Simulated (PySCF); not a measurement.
Input file for PySCF: R-HF/STO-3G on SiO, a point of a bond scan (R = 3.480 Å).

```python
from pyscf import gto, scf, dft, mp
from pyscf.data.elements import chemcore

mol = gto.M(
    atom='''
    Si   -0.00000000   -0.00000000   -0.55023826
    O     0.00000000    0.00000000    2.93001875
    ''',
    basis='sto-3g',
    charge=0, spin=0, verbose=3, max_memory=1800)
mf = scf.RHF(mol)
mf.conv_tol = 1e-8
mf.max_cycle = 100
mf.kernel()
if not mf.converged:
    mf = mf.newton().run(mf.mo_coeff, mf.mo_occ)
```

Output:

```
converged SCF energy = -359.050123771067
```

Self-consistency was reached.

Cost: very roughly 0.09 core-seconds.
